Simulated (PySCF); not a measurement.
# BH⁺ with other numerical set-ups, part 2 of 3

PySCF 2.14.0; each run moves one setting of the base script, with the edits that it forces. Earlier steps stand in the parts before.

## Step 5: Aug-cc-pvdz

Edit 3 changes basis set: 6-311++g** → aug-cc-pvdz.

The input, input.py:

```python
from pyscf import gto, scf

mol = gto.M(
    atom='B 0 0 0; H 0 0 1.235',
    basis='aug-cc-pvdz',
    charge=1,
    spin=1,
    symmetry=True,
    verbose=4,
)
mf = scf.UHF(mol)
mf.kernel()
mf.analyze()
print('orbital energies (hartree):', [e[max(0, n-3):n+3].round(4) for e, n in zip(mf.mo_energy, mol.nelec)])
```

Command:

```bash
OMP_NUM_THREADS=1 python input.py
```

Standard output:

```text
[lines on the frontier levels of each cycle are left out]
[... 19 set-up lines left out, the same as in an earlier log ...]
num. orbitals of irrep A1 = 14
num. orbitals of irrep E1x = 7
num. orbitals of irrep E1y = 7
num. orbitals of irrep E2x = 2
num. orbitals of irrep E2y = 2
number of shells = 13
number of NR pGTOs = 46
number of NR cGTOs = 32
basis = aug-cc-pvdz
[... 20 set-up lines left out, the same as in an earlier log ...]
init E= -24.9066303035087

cycle= 1 E= -24.7413757456147  delta_E= 0.165  |g|= 0.211  |ddm|= 0.726
cycle= 2 E= -24.8045946525029  delta_E= -0.0632  |g|= 0.0695  |ddm|= 0.418
cycle= 3 E= -24.8140474859173  delta_E= -0.00945  |g|= 0.0279  |ddm|= 0.177
cycle= 4 E= -24.8160886381431  delta_E= -0.00204  |g|= 0.0105  |ddm|= 0.0789
cycle= 5 E= -24.8164045999978  delta_E= -0.000316  |g|= 0.00394  |ddm|= 0.04
cycle= 6 E= -24.8164480500515  delta_E= -4.35e-05  |g|= 0.000812  |ddm|= 0.0161
cycle= 7 E= -24.8164492188978  delta_E= -1.17e-06  |g|= 0.000224  |ddm|= 0.00384
cycle= 8 E= -24.8164493278982  delta_E= -1.09e-07  |g|= 3.5e-05  |ddm|= 0.00163
cycle= 9 E= -24.8164493303295  delta_E= -2.43e-09  |g|= 3.11e-06  |ddm|= 0.000195
cycle= 10 E= -24.8164493303455  delta_E= -1.6e-11  |g|= 6.12e-07  |ddm|= 8.78e-06
Extra cycle  E= -24.816449330346  delta_E= -4.55e-13  |g|= 2.36e-07  |ddm|= 3.29e-06
converged SCF energy = -24.816449330346  <S^2> = 0.7557643  2S+1 = 2.005756
**** SCF Summaries ****
Total Energy =                         -24.816449330345975
Nuclear Repulsion Energy =               2.142417857975709
One-electron Energy =                  -34.912477341307678
Two-electron Energy =                    7.953610152985993
Two-electron Coulomb Energy =           11.866002896069469
DFT Exchange-Correlation Energy =       -3.912392743083476
TODO: total wave-function symmetry for Coov
alpha occupancy for each irrep:     A1  E1x  E1y  E2x  E2y
                                     3    0    0    0    0
beta  occupancy for each irrep:     A1  E1x  E1y  E2x  E2y
                                     2    0    0    0    0
**** MO energy ****
alpha MO #1 (A1 #1), energy= -8.13284891272793 occ= 1
alpha MO #2 (A1 #2), energy= -1.00825767878555 occ= 1
alpha MO #3 (A1 #3), energy= -0.80877498802302 occ= 1
alpha MO #4 (E1x #1), energy= -0.270170967408076 occ= 0
alpha MO #5 (E1y #1), energy= -0.270170967408076 occ= 0
alpha MO #6 (A1 #4), energy= -0.112392494713271 occ= 0
alpha MO #7 (A1 #5), energy= -0.0830570750442741 occ= 0
alpha MO #8 (E1x #2), energy= -0.0721377950821516 occ= 0
alpha MO #9 (E1y #2), energy= -0.0721377950821516 occ= 0
alpha MO #10 (A1 #6), energy= -0.0484017124160072 occ= 0
alpha MO #11 (A1 #7), energy= 0.0207893344406598 occ= 0
alpha MO #12 (E1x #3), energy= 0.0345539740991652 occ= 0
alpha MO #13 (E1y #3), energy= 0.0345539740991652 occ= 0
alpha MO #14 (E2x #1), energy= 0.0471483620991308 occ= 0
alpha MO #15 (E2y #1), energy= 0.0471483620991308 occ= 0
alpha MO #16 (A1 #8), energy= 0.115486001012665 occ= 0
alpha MO #17 (A1 #9), energy= 0.184629145887732 occ= 0
alpha MO #18 (E1x #4), energy= 0.235364035149485 occ= 0
alpha MO #19 (E1y #4), energy= 0.235364035149485 occ= 0
alpha MO #20 (E1x #5), energy= 0.279633276272586 occ= 0
alpha MO #21 (E1y #5), energy= 0.279633276272586 occ= 0
alpha MO #22 (A1 #10), energy= 0.356294226770907 occ= 0
alpha MO #23 (A1 #11), energy= 0.538775321698661 occ= 0
alpha MO #24 (E1x #6), energy= 0.704887444132665 occ= 0
alpha MO #25 (E1y #6), energy= 0.704887444132665 occ= 0
alpha MO #26 (E2x #2), energy= 0.717745980144255 occ= 0
alpha MO #27 (E2y #2), energy= 0.717745980144255 occ= 0
alpha MO #28 (A1 #12), energy= 0.779586672681354 occ= 0
alpha MO #29 (A1 #13), energy= 1.14084013386262 occ= 0
alpha MO #30 (E1x #7), energy= 1.70421050370931 occ= 0
alpha MO #31 (E1y #7), energy= 1.70421050370931 occ= 0
alpha MO #32 (A1 #14), energy= 2.0879743281321 occ= 0
beta  MO #1 (A1 #1), energy= -8.10743728047613 occ= 1
beta  MO #2 (A1 #2), energy= -0.947937957633817 occ= 1
beta  MO #3 (A1 #3), energy= -0.282443973124779 occ= 0
beta  MO #4 (E1x #1), energy= -0.232503544452918 occ= 0
beta  MO #5 (E1y #1), energy= -0.232503544452918 occ= 0
beta  MO #6 (A1 #4), energy= -0.10948752367417 occ= 0
beta  MO #7 (A1 #5), energy= -0.0733049919918858 occ= 0
beta  MO #8 (E1x #2), energy= -0.067942393418262 occ= 0
beta  MO #9 (E1y #2), energy= -0.067942393418262 occ= 0
beta  MO #10 (A1 #6), energy= -0.025590878994338 occ= 0
beta  MO #11 (A1 #7), energy= 0.0450018778796837 occ= 0
beta  MO #12 (E1x #3), energy= 0.0471970327029494 occ= 0
beta  MO #13 (E1y #3), energy= 0.0471970327029494 occ= 0
beta  MO #14 (E2x #1), energy= 0.050356550911994 occ= 0
beta  MO #15 (E2y #1), energy= 0.050356550911994 occ= 0
beta  MO #16 (A1 #8), energy= 0.133570521726553 occ= 0
beta  MO #17 (A1 #9), energy= 0.195682291843445 occ= 0
beta  MO #18 (E1x #4), energy= 0.24806386066104 occ= 0
beta  MO #19 (E1y #4), energy= 0.24806386066104 occ= 0
beta  MO #20 (E1x #5), energy= 0.289339889528648 occ= 0
beta  MO #21 (E1y #5), energy= 0.289339889528648 occ= 0
beta  MO #22 (A1 #10), energy= 0.445358229614217 occ= 0
beta  MO #23 (A1 #11), energy= 0.549275641963742 occ= 0
beta  MO #24 (E2x #2), energy= 0.7353966669759 occ= 0
beta  MO #25 (E2y #2), energy= 0.7353966669759 occ= 0
beta  MO #26 (E1x #6), energy= 0.752074488296305 occ= 0
beta  MO #27 (E1y #6), energy= 0.752074488296305 occ= 0
beta  MO #28 (A1 #12), energy= 0.818732610575613 occ= 0
beta  MO #29 (A1 #13), energy= 1.18135751038412 occ= 0
beta  MO #30 (E1x #7), energy= 1.72748489201865 occ= 0
beta  MO #31 (E1y #7), energy= 1.72748489201865 occ= 0
beta  MO #32 (A1 #14), energy= 2.11296825568599 occ= 0
 ** Mulliken pop alpha/beta on meta-lowdin orthogonal AOs **
 ** Mulliken pop       alpha | beta **
pop of  0 B 1s        1.00000 | 0.99994
pop of  0 B 2s        0.81507 | 0.46863
pop of  0 B 3s        0.00644 | 0.00316
pop of  0 B 4s        0.00043 | 0.00036
pop of  0 B 2px       0.00000 | 0.00000
pop of  0 B 2py       0.00000 | 0.00000
pop of  0 B 2pz       0.68663 | 0.15674
pop of  0 B 3px       0.00000 | 0.00000
pop of  0 B 3py       0.00000 | 0.00000
pop of  0 B 3pz       0.01437 | 0.00479
pop of  0 B 4px       0.00000 | 0.00000
pop of  0 B 4py       0.00000 | 0.00000
pop of  0 B 4pz       0.00087 | 0.00032
pop of  0 B 3dxy      0.00000 | 0.00000
pop of  0 B 3dyz      0.00000 | 0.00000
pop of  0 B 3dz^2     0.00289 | 0.00165
pop of  0 B 3dxz      0.00000 | 0.00000
pop of  0 B 3dx2-y2    0.00000 | 0.00000
pop of  0 B 4dxy      0.00000 | 0.00000
pop of  0 B 4dyz      0.00000 | 0.00000
pop of  0 B 4dz^2     0.00007 | 0.00001
pop of  0 B 4dxz      0.00000 | 0.00000
pop of  0 B 4dx2-y2    0.00000 | 0.00000
pop of  1 H 1s        0.45944 | 0.35433
pop of  1 H 2s        0.00839 | 0.00615
pop of  1 H 3s        0.00212 | 0.00152
pop of  1 H 2px       0.00000 | 0.00000
pop of  1 H 2py       0.00000 | 0.00000
pop of  1 H 2pz       0.00313 | 0.00238
pop of  1 H 3px       0.00000 | 0.00000
pop of  1 H 3py       0.00000 | 0.00000
pop of  1 H 3pz       0.00017 | 0.00004
In total             3.00000 | 2.00000
 ** Mulliken atomic charges   ( Nelec_alpha | Nelec_beta ) **
charge of  0B =      0.83765  (     2.52675      1.63560 )
charge of  1H =      0.16235  (     0.47325      0.36440 )

WARN: System has nonzero charge 1; the dipole moment is origin-dependent.
Location of origin: [0. 0. 0.]

Dipole moment(X, Y, Z, Debye):  0.00000,  0.00000,  0.85204
orbital energies (hartree): [array([-8.1328, -1.0083, -0.8088, -0.2702, -0.2702, -0.1124]), array([-8.1074, -0.9479, -0.2824, -0.2325, -0.2325])]
```

Wall time 0.95 s (1 thread of Intel Xeon Platinum 8488C, shared host).

This run: E(SCF) = -24.816449 Eh (+0.0569 eV from the base), 10 cycles, ⟨S²⟩ = 0.756.

## Step 6: Density fitting weigend

Edit 4 changes density fitting: none → weigend.

The input, input.py:

```python
from pyscf import gto, scf

mol = gto.M(
    atom='B 0 0 0; H 0 0 1.235',
    basis='6-311++g**',
    charge=1,
    spin=1,
    symmetry=True,
    verbose=4,
)
mf = scf.UHF(mol)
mf = mf.density_fit(auxbasis='weigend')
mf.kernel()
mf.analyze()
print('orbital energies (hartree):', [e[max(0, n-3):n+3].round(4) for e, n in zip(mf.mo_energy, mol.nelec)])
```

Command:

```bash
OMP_NUM_THREADS=1 python input.py
```

Standard output:

```text
[lines on the frontier levels of each cycle are left out]
[... 30 set-up lines left out, the same as in an earlier log ...]
******** <class 'pyscf.df.df_jk.DFSymAdaptedUHF'> ********
method = DFSymAdaptedUHF
[... 10 set-up lines left out, the same as in an earlier log ...]
direct_scf = False
[... 4 set-up lines left out, the same as in an earlier log ...]
******** <class 'pyscf.df.df.DF'> ********
auxbasis = weigend
init E= -24.9052848885198

cycle= 1 E= -24.7425147251133  delta_E= 0.163  |g|= 0.213  |ddm|= 0.689
cycle= 2 E= -24.8064231453679  delta_E= -0.0639  |g|= 0.0705  |ddm|= 0.432
cycle= 3 E= -24.8158833748588  delta_E= -0.00946  |g|= 0.0289  |ddm|= 0.146
cycle= 4 E= -24.8180205294417  delta_E= -0.00214  |g|= 0.0113  |ddm|= 0.0714
cycle= 5 E= -24.8183725763889  delta_E= -0.000352  |g|= 0.00486  |ddm|= 0.0285
cycle= 6 E= -24.8184393242898  delta_E= -6.67e-05  |g|= 0.00099  |ddm|= 0.0162
cycle= 7 E= -24.8184412641475  delta_E= -1.94e-06  |g|= 0.000321  |ddm|= 0.00239
cycle= 8 E= -24.8184414700501  delta_E= -2.06e-07  |g|= 3.14e-05  |ddm|= 0.0009
cycle= 9 E= -24.8184414716565  delta_E= -1.61e-09  |g|= 3.18e-06  |ddm|= 7.2e-05
cycle= 10 E= -24.8184414716782  delta_E= -2.17e-11  |g|= 4.62e-07  |ddm|= 1.26e-05
Extra cycle  E= -24.8184414716784  delta_E= -2.63e-13  |g|= 1.86e-07  |ddm|= 1.04e-06
converged SCF energy = -24.8184414716784  <S^2> = 0.75584512  2S+1 = 2.0058366
**** SCF Summaries ****
Total Energy =                         -24.818441471678419
Nuclear Repulsion Energy =               2.142417857975709
One-electron Energy =                  -34.936352046302360
Two-electron Energy =                    7.975492716648232
Two-electron Coulomb Energy =           11.892963283652096
DFT Exchange-Correlation Energy =       -3.917470567003863
TODO: total wave-function symmetry for Coov
alpha occupancy for each irrep:     A1  E1x  E1y  E2x  E2y
                                     3    0    0    0    0
beta  occupancy for each irrep:     A1  E1x  E1y  E2x  E2y
                                     2    0    0    0    0
**** MO energy ****
alpha MO #1 (A1 #1), energy= -8.12435474853784 occ= 1
alpha MO #2 (A1 #2), energy= -1.00756193729894 occ= 1
alpha MO #3 (A1 #3), energy= -0.809270037850801 occ= 1
alpha MO #4 (E1x #1), energy= -0.269571490845518 occ= 0
alpha MO #5 (E1y #1), energy= -0.269571490845518 occ= 0
alpha MO #6 (A1 #4), energy= -0.110174187476984 occ= 0
alpha MO #7 (A1 #5), energy= -0.0773220120940223 occ= 0
alpha MO #8 (E1x #2), energy= -0.0627911818076763 occ= 0
alpha MO #9 (E1y #2), energy= -0.0627911818076763 occ= 0
alpha MO #10 (A1 #6), energy= -0.0568784882493816 occ= 0
alpha MO #11 (A1 #7), energy= 0.0468861259238071 occ= 0
alpha MO #12 (A1 #8), energy= 0.188501780696974 occ= 0
alpha MO #13 (E1x #3), energy= 0.247222877358925 occ= 0
alpha MO #14 (E1y #3), energy= 0.247222877358925 occ= 0
alpha MO #15 (A1 #9), energy= 0.249791388018524 occ= 0
alpha MO #16 (A1 #10), energy= 0.445818863690826 occ= 0
alpha MO #17 (E1x #4), energy= 0.611007719500215 occ= 0
alpha MO #18 (E1y #4), energy= 0.611007719500215 occ= 0
alpha MO #19 (E2x #1), energy= 0.679115897289608 occ= 0
alpha MO #20 (E2y #1), energy= 0.679115897289608 occ= 0
alpha MO #21 (A1 #11), energy= 0.945350159890207 occ= 0
alpha MO #22 (E1x #5), energy= 1.53657430709092 occ= 0
alpha MO #23 (E1y #5), energy= 1.53657430709092 occ= 0
alpha MO #24 (E1x #6), energy= 1.74221803657636 occ= 0
alpha MO #25 (E1y #6), energy= 1.74221803657636 occ= 0
alpha MO #26 (A1 #12), energy= 1.76325935825257 occ= 0
alpha MO #27 (A1 #13), energy= 2.25747020483008 occ= 0
alpha MO #28 (A1 #14), energy= 2.56020189789069 occ= 0
alpha MO #29 (A1 #15), energy= 14.634770986166 occ= 0
beta  MO #1 (A1 #1), energy= -8.09653078123151 occ= 1
beta  MO #2 (A1 #2), energy= -0.947648895405205 occ= 1
beta  MO #3 (A1 #3), energy= -0.281502139666587 occ= 0
beta  MO #4 (E1x #1), energy= -0.231110657767713 occ= 0
beta  MO #5 (E1y #1), energy= -0.231110657767713 occ= 0
beta  MO #6 (A1 #4), energy= -0.106526347558711 occ= 0
beta  MO #7 (A1 #5), energy= -0.0632808983168331 occ= 0
beta  MO #8 (E1x #2), energy= -0.0574183055052593 occ= 0
beta  MO #9 (E1y #2), energy= -0.0574183055052593 occ= 0
beta  MO #10 (A1 #6), energy= -0.0424706298631072 occ= 0
beta  MO #11 (A1 #7), energy= 0.0762891711421521 occ= 0
beta  MO #12 (A1 #8), energy= 0.203865425252966 occ= 0
beta  MO #13 (E1x #3), energy= 0.262346640420883 occ= 0
beta  MO #14 (E1y #3), energy= 0.262346640420883 occ= 0
beta  MO #15 (A1 #9), energy= 0.3288998123322 occ= 0
beta  MO #16 (A1 #10), energy= 0.4702406212103 occ= 0
beta  MO #17 (E1x #4), energy= 0.668998559701421 occ= 0
beta  MO #18 (E1y #4), energy= 0.668998559701421 occ= 0
beta  MO #19 (E2x #1), energy= 0.700145569985799 occ= 0
beta  MO #20 (E2y #1), energy= 0.700145569985799 occ= 0
beta  MO #21 (A1 #11), energy= 1.00386461483368 occ= 0
beta  MO #22 (E1x #5), energy= 1.56294029932647 occ= 0
beta  MO #23 (E1y #5), energy= 1.56294029932647 occ= 0
beta  MO #24 (E1x #6), energy= 1.75353971029924 occ= 0
beta  MO #25 (E1y #6), energy= 1.75353971029924 occ= 0
beta  MO #26 (A1 #12), energy= 1.8156867911578 occ= 0
beta  MO #27 (A1 #13), energy= 2.2869962668146 occ= 0
beta  MO #28 (A1 #14), energy= 2.58224002094891 occ= 0
beta  MO #29 (A1 #15), energy= 14.6582461008233 occ= 0
 ** Mulliken pop alpha/beta on meta-lowdin orthogonal AOs **
 ** Mulliken pop       alpha | beta **
pop of  0 B 1s        1.00000 | 0.99994
pop of  0 B 2s        0.81447 | 0.46684
pop of  0 B 3s        0.00707 | 0.00337
pop of  0 B 4s        0.00016 | 0.00014
pop of  0 B 5s        0.00003 | 0.00006
pop of  0 B 2px       0.00000 | 0.00000
pop of  0 B 2py       0.00000 | 0.00000
pop of  0 B 2pz       0.68915 | 0.15936
pop of  0 B 3px       0.00000 | 0.00000
pop of  0 B 3py       0.00000 | 0.00000
pop of  0 B 3pz       0.01515 | 0.00559
pop of  0 B 4px       0.00000 | 0.00000
pop of  0 B 4py       0.00000 | 0.00000
pop of  0 B 4pz       0.00011 | 0.00010
pop of  0 B 5px       0.00000 | 0.00000
pop of  0 B 5py       0.00000 | 0.00000
pop of  0 B 5pz       0.00040 | 0.00012
pop of  0 B 3dxy      0.00000 | 0.00000
pop of  0 B 3dyz      0.00000 | 0.00000
pop of  0 B 3dz^2     0.00308 | 0.00181
pop of  0 B 3dxz      0.00000 | 0.00000
pop of  0 B 3dx2-y2    0.00000 | 0.00000
pop of  1 H 1s        0.45732 | 0.35357
pop of  1 H 2s        0.00810 | 0.00600
pop of  1 H 3s        0.00143 | 0.00095
pop of  1 H 4s        0.00088 | 0.00034
pop of  1 H 2px       0.00000 | 0.00000
pop of  1 H 2py       0.00000 | 0.00000
pop of  1 H 2pz       0.00266 | 0.00180
In total             3.00000 | 2.00000
 ** Mulliken atomic charges   ( Nelec_alpha | Nelec_beta ) **
charge of  0B =      0.83305  (     2.52961      1.63733 )
charge of  1H =      0.16695  (     0.47039      0.36267 )

WARN: System has nonzero charge 1; the dipole moment is origin-dependent.
Location of origin: [0. 0. 0.]

Dipole moment(X, Y, Z, Debye):  0.00000,  0.00000,  0.83586
orbital energies (hartree): [array([-8.1244, -1.0076, -0.8093, -0.2696, -0.2696, -0.1102]), array([-8.0965, -0.9476, -0.2815, -0.2311, -0.2311])]
```

Run time: 0.81 s. Hardware: 1 thread of Intel Xeon Platinum 8488C, shared host.

This run: E(SCF) = -24.818441 Eh (+0.0027 eV from the base), 10 cycles, ⟨S²⟩ = 0.756.

The weigend set is made for the Coulomb term alone, and here it fits exchange too.

(Continued in part 3 of 3.)
